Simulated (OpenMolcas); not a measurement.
# UHF/pcseg-0 run of doublet AlH+

Aim: a single-point energy of doublet AlH+. 

The results are computed with OpenMolcas 26.06.

## (1) The structure to begin with

AlH+ has 2 atoms, charge +1, and is taken as a doublet. As SMILES of the parent species, `[AlH]`. Geometry: a GFN2-xTB relaxation, a rough one for these elements and not checked as a minimum. That shape belongs to the parent species and isn't relaxed for this state.

Bond lengths: Al1–H2 1.613 Å.

## (2) A single-point energy at UHF/pcseg-0

Input file geom.xyz:

```xyz
2

Al     0.000000     0.000000     0.000000
H      0.000000     0.000000     1.613470
```

Input file step1.input:

```
* AlH Hartree-Fock
>>> EXPORT MOLCAS_PRINT=2

&GATEWAY
 BASLIB
 $CurrDir
 COORD
 geom.xyz
 BASIS
 pcseg-0
 GROUP
 NoSym

&SEWARD

&SCF
 UHF
 CHARGE
 1
 SPIN
 2
 SCRAMBLE
 0.25
 PRORBITALS
 1 1
```

The basis set pcseg-0 is read from a file made from the Basis Set Exchange's data (not shown).

Started as:

```sh
$ export MOLCAS_MEM=1860
$ pymolcas step1.input > step1.log
```

Output:

```text
--- Start Module: gateway ---

                                              &GATEWAY

                       available to each process: 1.9 GB of memory, 1 thread

 Basis Set     1 Label: AL.PCSEG-0
 Basis set is read from library:.
 basistype.tbl is not found

 Basis Set     2 Label: H.PCSEG-0
 Basis set is read from library:.
 basistype.tbl is not found

++    Symmetry information:
      ---------------------

                    Character Table for C1

                             E
                    a        1  x, y, xy, Rz, z, xz, Ry, yz, Rx, I
--

++    Basis set information:
      ----------------------

      Basis set label: AL.PCSEG-0.........

      Electronic valence basis set:
      ------------------
      Associated Effective Charge  13.000000 au
      Associated Actual Charge     13.000000 au
      Nuclear Model: Point charge

      Shell  nPrim  nBasis  Cartesian Spherical Contaminant
         s       9       4        X
         p       6       3        X

      Basis set label: H.PCSEG-0.........

      Electronic valence basis set:
      ------------------
      Associated Effective Charge   1.000000 au
      Associated Actual Charge      1.000000 au
      Nuclear Model: Point charge

      Shell  nPrim  nBasis  Cartesian Spherical Contaminant
         s       3       2        X
--

++    Molecular structure info:
      -------------------------

                    ************************************************
                    **** Cartesian Coordinates / bohr, angstrom ****
                    ************************************************

     Center  Label                x              y              z                     x              y              z
        1      AL1              0.000000       0.000000       0.000000              0.000000       0.000000       0.000000
        2      H2               0.000000       0.000000       3.049016              0.000000       0.000000       1.613470
--

            Nuclear Potential Energy              4.26367006 au

--- Stop Module: gateway /rc=_RC_ALL_IS_WELL_ ---

--- Start Module: seward ---

                                              &SEWARD

                       available to each process: 1.9 GB of memory, 1 thread

               SEWARD will generate:
                  Multipole Moment integrals up to order  2
                  Kinetic Energy integrals
                  Nuclear Attraction integrals (point charge)
                  One-Electron Hamiltonian integrals
                  Velocity integrals
                  Orbital angular momentum around (  0.0000   0.0000   0.1098 )
                  Velocity quadrupole around (  0.0000   0.0000   0.1098 )
                  Two-Electron Repulsion integrals

                   Integrals are discarded if absolute value <: 1.00E-14
                   Integral cutoff threshold is set to       <: 1.00E-16

            Nuclear Potential Energy              4.26367006 au

      Basis set specifications :
      Symmetry species         a
      Basis functions           15

--- Stop Module: seward /rc=_RC_ALL_IS_WELL_ ---

--- Start Module: scf ---

                                                &SCF

                       available to each process: 1.9 GB of memory, 1 thread

++    Input section:
      --------------

      Header of the integral files:

      Cartesian coordinates in angstrom:
      -----------------------------------------------------
      No.  Label        X            Y            Z
      -----------------------------------------------------
       1   AL1        0.00000000   0.00000000   0.00000000
       2   H2         0.00000000   0.00000000   1.61347000
      -----------------------------------------------------
      Nuclear repulsion energy =    4.26367006
--

++    Orbital specifications:
      -----------------------

      Symmetry species               1
                                     a
      Frozen orbitals                0
      Start temperature = 0.500
      End temperature   = 0.010
      Temperature Factor= 0.460
      Deleted orbitals               0
      Total number of orbitals      15
      Number of basis functions     15
--

      Molecular charge                           1.000

++    Optimization specifications:
      ----------------------------

      SCF Algorithm: Conventional USCF
      D(i)-D(i-1) density differences are used
      Number of density matrices in core                 5
      Maximum number of NDDO SCF iterations            400
      Maximum number of HF SCF iterations              400
      Threshold for SCF energy change             1.00E-09
      Threshold for density matrix                1.00E-04
      Threshold for Fock matrix                   1.50E-04
      Threshold for linear dependence             1.00E-09
      Threshold at which DIIS is turned on        1.50E-01
      Maximum depth in the DIIS procedure                5
      Maximum depth in the BFGS Hessian update          30
      Threshold at which QNR/C2DIIS is turned on  7.50E-02
      Threshold for Norm(delta) (QNR/C2DIIS)      1.00E-03
      All orbitals punched on: UHFORB
--

      Input vectors read from INPORB
      Orbital file label: *Guess orbitals
      Start orbitals are scrambled in order to introduce symmetry breaking

++ Convergence information
                               UHF SCF        iterations: Energy and convergence statistics

Iter     Tot. SCF        One-elec.       Two-elec.     Energy      Max Dij or  Max Fij      DNorm      TNorm      AccCon     Time
         Energy          Energy          Energy        Change      Delta Norm                                                in Sec.
   1  -240.817291866  -338.169767542    93.088805613   0.00E+00    3.20E-01*   1.24E+01*    5.29E+00   4.66E+01   None         0.
   2  -240.734356389  -338.782692553    93.784666101   8.29E-02*   8.70E-02*   3.57E-01*    4.15E+00   4.68E+01   EDIIS        0.
   3  -241.535165611  -340.376600505    94.577764830  -8.01E-01*   6.31E-02*   5.47E-02*    1.57E+00   4.70E+01   EDIIS        0.
   4  -241.802735129  -340.727579082    94.661173889  -2.68E-01*   8.28E-02*   2.54E-02*    9.80E-01   4.70E+01   EDIIS        0.
   5  -241.876968500  -340.973077718    94.832439155  -7.42E-02*   3.87E-02*   1.19E-02*    3.99E-01   4.70E+01   EDIIS        0.
   6  -241.878502697  -341.004873412    94.862700652  -1.53E-03*   1.68E-02*   6.34E-03*    1.95E-01   4.71E+01   EDIIS        0.

       Fermi aufbau procedure completed!
      nOcc(alpha)=    7
      nOcc(beta) =    6

   7  -241.878746828  -341.013212753    94.870795862  -2.44E-04*   4.62E-03*   6.29E-03*    7.79E-02   4.71E+01   c2DIIS       0.
   8  -241.878828403  -341.019364875    94.876866409  -8.16E-05*   4.12E-03*   6.72E-04*    1.63E-02   4.71E+01   QNRc2DIIS    0.
   9  -241.878832797  -341.019495660    94.876992799  -4.39E-06*   1.19E-02*   5.20E-04*    8.04E-03   4.71E+01   QNRc2DIIS    0.
  10  -241.878838413  -341.021174363    94.878665886  -5.62E-06*   1.49E-03*   1.40E-04     2.02E-02   4.71E+01   QNRc2DIIS    0.
  11  -241.878838589  -341.022028128    94.879519476  -1.76E-07*   9.56E-05    2.03E-05     3.63E-03   4.71E+01   QNRc2DIIS    0.
  12  -241.878838592  -341.022007516    94.879498861  -2.34E-09*   1.19E-04    1.05E-05     1.79E-04   4.71E+01   QNRc2DIIS    0.
  13  -241.878838593  -341.021981810    94.879473154  -1.12E-09*   2.40E-05    2.38E-06     1.57E-04   4.71E+01   QNRc2DIIS    0.
  14  -241.878838593  -341.021975089    94.879466433  -4.07E-11    3.43E-05    1.95E-06     3.37E-05   4.71E+01   QNRc2DIIS    0.

       Convergence after  14 Iterations
--

 *****************************************************************************************************************************
 *                                             SCF/KS-DFT Program, Final results                                             *
 *                                                       Final Results                                                       *
 *****************************************************************************************************************************

::    Total SCF energy                               -241.8788385927
      One-electron energy                            -341.0219750893
      Two-electron energy                              94.8794664333
      Nuclear repulsion energy                          4.2636700633
      Kinetic energy (interpolated)                   242.3726023532
      Virial theorem                                    0.9979627905
      Total spin, S(S+1)                                0.7790363989
      Total spin, S                                     0.5144143132
      Max non-diagonal density matrix element           0.0000251526
      Max non-diagonal Fock matrix element              0.0000036636

      All orbitals with orbital energies smaller than  E(LUMO)+0.5 are printed

++    Molecular orbitals:
      -------------------

      Title: UHF orbitals (alpha)

      Molecular orbitals for symmetry species 1: a

          Orbital            1         2         3         4         5         6         7         8         9        10
          Energy          -58.7684   -5.1578   -3.5542   -3.5482   -3.5482   -0.8093   -0.6142   -0.2108   -0.2108   -0.0624
          Occ. No.          1.0000    1.0000    1.0000    1.0000    1.0000    1.0000    1.0000    0.0000    0.0000    0.0000

          Orbital           11
          Energy            0.0099
          Occ. No.          0.0000

--

      All orbitals with orbital energies smaller than  E(LUMO)+0.5 are printed

++    Molecular orbitals:
      -------------------

      Title: UHF orbitals (beta)

      Molecular orbitals for symmetry species 1: a

          Orbital            1         2         3         4         5         6         7         8         9        10
          Energy          -58.7625   -5.1479   -3.5445   -3.5445   -3.5403   -0.7230   -0.2490   -0.1850   -0.1850   -0.0028
          Occ. No.          1.0000    1.0000    1.0000    1.0000    1.0000    1.0000    0.0000    0.0000    0.0000    0.0000

          Orbital           11
          Energy            0.0292
          Occ. No.          0.0000

--

++    Molecular charges:
      ------------------

      Mulliken charges per centre and basis function type
      ---------------------------------------------------

                            AL1                     H2
                     alpha        beta       alpha        beta
      1s           2.8370      2.5466      0.7681      0.3413
      2px          1.0000      1.0000      0.0000      0.0000
      2pz          1.3950      1.1120      0.0000      0.0000
      2py          1.0000      1.0000      0.0000      0.0000
      Total        6.2319      5.6587      0.7681      0.3413
      Total             11.8906                  1.1094

      Charge            1.1094                 -0.1094

      Total electronic charge=   13.000000

      Total            charge=    1.000000
--

++    Molecular orbitals:
      -------------------

      Title: Natural orbitals

      Molecular orbitals for symmetry species 1: a

          Orbital            1         2         3         4         5         6         7         8         9        10
          Energy          -58.7645   -4.7441   -3.5463   -3.5463   -3.9569   -0.7598   -0.4259    0.0875    0.3202   -0.0020
          Occ. No.          2.0000    2.0000    2.0000    2.0000    2.0000    1.9854    1.0000    0.0146    0.0000    0.0000

          Orbital           11        12        13        14        15
          Energy           -0.0007    0.2922    0.3055    0.3042    0.4856
          Occ. No.          0.0000    0.0000    0.0000    0.0000    0.0000

--

++    Molecular properties:
      ---------------------

      Charge (e):
                      =    1.0000
      Dipole Moment (debye):
      Origin of the operator (angstrom)=    0.0000    0.0000    0.0581
                   X=  2.7718E-08               Y= -3.7493E-07               Z= -7.0586E-01           Total=  7.0586E-01
      Center of Charge (angstrom)
                     X=    0.00000001               Y=   -0.00000008               Z=   -0.08885864
      Quadrupole Moment (debye*angstrom):
      Origin of the operator (angstrom)=    0.0000    0.0000    0.0581
                  XX= -8.3399E+00              XY=  1.8003E-11              XZ=  2.0526E-08              YY= -8.3399E+00
                  YZ=  6.6626E-07              ZZ= -1.1929E+01
      In traceless form (debye*angstrom)
                  XX=  1.7946E+00              XY=  2.7005E-11              XZ=  3.0789E-08              YY=  1.7946E+00
                  YZ=  9.9939E-07              ZZ= -3.5891E+00
--

--- Stop Module: scf /rc=_RC_ALL_IS_WELL_ ---

.##################.
.# Happy landing! #.
.##################.

    Timing: Wall=1.53 User=1.16 System=0.35
```

Run time: 1.8 s. Hardware: 1 thread of Arm Neoverse V1, shared host; peak memory 0.37 GiB.

## (3) Results

At UHF/pcseg-0:

```
                          quantity          value
                      total energy  -241.87884 Eh
HOMO energy (highest over α and β)      -16.71 eV
 LUMO energy (lowest over α and β)       -6.77 eV
                              ⟨S²⟩          0.779
```
